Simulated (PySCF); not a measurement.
C6H4.
Bonds: C1–C2 (triple), C2–C3, C3–C4 (triple), C4–C5, C5–C6 (double). Hydrogens: H7 on C1; H8 on C5; H9, H10 on C6.

Method: EOM-IP-CCSD/aug-cc-pVDZ in PySCF, restricted Hartree–Fock reference, 6 core orbitals frozen, non-relativistic, gas phase, PBE0-D3(BJ)/def2-SVP geometry.

Hartree–Fock orbital energies give these Koopmans values (eV): HOMO 8.94, HOMO-1 9.72, HOMO-2 11.67, HOMO-3 13.09, HOMO-4 13.68, HOMO-5 14.95, HOMO-6 17.20, HOMO-7 18.72.

**Question.** What vertical ionisation energies does EOM-IP-CCSD give?

**Answer.** 
```
leading hole (HF orbital)  Koopmans (eV)  EOM-IP-CCSD (eV)  change (eV)  one-hole share
                     HOMO           8.94              9.09        +0.15            0.96
                   HOMO-1           9.72              9.69        -0.03            0.96
                   HOMO-2          11.67             11.36        -0.31            0.94
                   HOMO-3          13.09             12.35        -0.74            0.93
                   HOMO-4          13.68             12.79        -0.89            0.92
                   HOMO-5          14.95             13.59        -1.36            0.94
                   HOMO-6          17.20             15.41        -1.79            0.94
                   HOMO-7          18.72             16.70        -2.02            0.90
```

**Question.** Does the order of the lines follow the orbital energies?

**Answer.** Yes, no two lines change places. The corrections run from -2.02 to +0.15 eV, with a mean of -0.87 eV over the 8 lines; EOM-IP-CCSD lies above the Koopmans value for HOMO. Koopmans values leave out both the relaxation of the orbitals and the change in correlation energy.

**Question.** At what kinetic energies would He II light (40.81 eV) eject these electrons?

**Answer.** 31.72 eV (HOMO), 31.12 eV (HOMO-1), 29.45 eV (HOMO-2), 28.46 eV (HOMO-3), 28.02 eV (HOMO-4), 27.22 eV (HOMO-5), 25.40 eV (HOMO-6), 24.11 eV (HOMO-7).

**Question.** What total energy has the lowest final state, and which wavelength reaches it?

**Answer.** E(CCSD) + ionisation energy = -230.22418 + 0.33414 = -229.89004 Eh, at the geometry of the initial state. The threshold wavelength is 1239.84 eV nm/9.09 eV = 136.4 nm.

One root was sought for each valence orbital with −ε under 21 eV, eight at most, so deeper holes and satellites are missing; no vibrational structure.

The run took 11 min of wall time on an Arm Neoverse V1 with one thread, shared host with 32 logical CPUs at a one-minute load of 16, and the process peaked at 3.1 GiB of memory.
